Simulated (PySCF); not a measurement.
## Homolysis of pentane, bond by bond

Parent: pentane, `CCCCC` (C5H12). Non-hydrogen atoms are numbered in `[CH3:1][CH2:2][CH2:3][CH2:4][CH3:5]`.

Level of theory: PBE0-D3(BJ)/def2-TZVP single points in PySCF, grid level 2; every species was optimised with PBE0-D3(BJ)/def2-SVP. Zero-point and thermal terms (298.15 K, 1 bar) come from unscaled GFN2-xTB harmonic frequencies, with soft modes damped to free rotors in the entropy. These were taken at the GFN2-xTB minima.

| bond | r / Å | radicals | BDE(298 K) / kJ/mol | BDFE / kJ/mol | D₀ / kJ/mol | Dₑ / kJ/mol |
| --- | --- | --- | --- | --- | --- | --- |
| C2–C3 | 1.522 | `[CH2]C` + `[CH2]CC` | 355 | 289 | 347 | 384 |
| C1–C2 | 1.520 | CH3• + `[CH2]CCC` | 365 | 310 | 357 | 394 |
| C2–H | 1.105 | `C[CH]CCC` + H• | 391 | 350 | 383 | 425 |
| C3–H | 1.106 | `CC[CH]CC` + H• | 392 | 347 | 383 | 426 |
| C1–H | 1.101 | `[CH2]CCCC` + H• | 408 | 368 | 401 | 441 |

Homolysis to relaxed radicals in the gas phase; the table need not hold every single bond outside rings.

Lowest value: C2–C3 (355 kJ/mol); strongest: C1–H (408 kJ/mol).

Caveats: the order of C2–C3 and C1–C2, of C2–H and C3–H is undecided: the gaps lie inside the method's error (some 10 kJ/mol, one structure a species).

Structures, frequencies and single points took 7.1 min of wall time on 1 thread of Arm Neoverse N1 (shared host), launched as `OMP_NUM_THREADS=1 python redox_run.py task.json out`.
